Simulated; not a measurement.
Geometry (Å), basis def2-TZVPD:
```xyz
13

C      0.76791     1.82364    -0.04392
C      0.62963     0.35319     0.11098
C     -0.69356    -0.31212    -0.02059
C     -0.62001    -1.83765    -0.04652
H      1.81221     2.13398    -0.09840
H     -1.61297    -2.28227    -0.13048
H      0.31243     2.36960     0.79758
H      0.25812     2.18197    -0.94537
H     -0.15856    -2.22048     0.86655
H     -0.02182    -2.18419    -0.89153
H      1.45673    -0.21521     0.52071
H     -1.19731     0.05244    -0.92589
H     -1.35261     0.00177     0.80703
```

Output of a run of the program:

```
Functional definition: PBE-QIDH
integrals: 0.54 GiB planned
1624 factors; integrals over basis functions are off by at most 1.0e-3 eV
mean field: 1.75 GiB planned
mean field evaluation 1: about -4277.5000 eV, gradient 3.0e1 eV
mean field evaluation 2: about -4277.5165 eV, gradient 3.0e1 eV
mean field evaluation 4: about -4282.1693 eV, gradient 2.1e0 eV
mean field evaluation 8: about -4282.2120 eV, gradient 2.9e-1 eV
mean field evaluation 16: about -4282.2131 eV, gradient 6.8e-4 eV
mean field -4282.21313652 eV, -157.3684301790 hartree, gradient 5.6e-6 eV, S^2 0.759301; 0 other end points of the search recorded, 0 dependent functions left out
4 core orbitals not correlated
reference -4282.21315161 eV, -157.3684307334 hartree; 13, 12 occupied and 212, 213 virtual orbitals, 1624 factors
second order -20.14035785 eV of doubles, -0.00000000 eV of singles
Total energy: -4288.92660423 eV, -157.6151455665 hartree
```

Write an input that produces this run.

Several could match; the one computed here: 
Input:
```yaml
crystal:
  periodic: [false, false, false]
  atoms:
    - {symbol: C, position_ang: [0.76790855, 1.82364016, -0.04391624]}
    - {symbol: C, position_ang: [0.62963155, 0.35318691, 0.11098407]}
    - {symbol: C, position_ang: [-0.69356052, -0.31211522, -0.02058613]}
    - {symbol: C, position_ang: [-0.62001186, -1.83764647, -0.04651647]}
    - {symbol: H, position_ang: [1.81220535, 2.13398295, -0.09839861]}
    - {symbol: H, position_ang: [-1.61297326, -2.28227293, -0.13047803]}
    - {symbol: H, position_ang: [0.31242600, 2.36960137, 0.79757930]}
    - {symbol: H, position_ang: [0.25812005, 2.18196566, -0.94536723]}
    - {symbol: H, position_ang: [-0.15856476, -2.22048302, 0.86655326]}
    - {symbol: H, position_ang: [-0.02182378, -2.18418515, -0.89153036]}
    - {symbol: H, position_ang: [1.45672822, -0.21521369, 0.52070677]}
    - {symbol: H, position_ang: [-1.19731332, 0.05244074, -0.92589008]}
    - {symbol: H, position_ang: [-1.35261093, 0.00177164, 0.80703374]}
basis:
  gaussian:
    orbitals: def2-TZVPD
hamiltonian:
  xc: {name: PBE-QIDH}
magnetization: {spin_polarized: true, initial_magnetization: 1}
correlation: {electrons: outside_noble_gas}
```
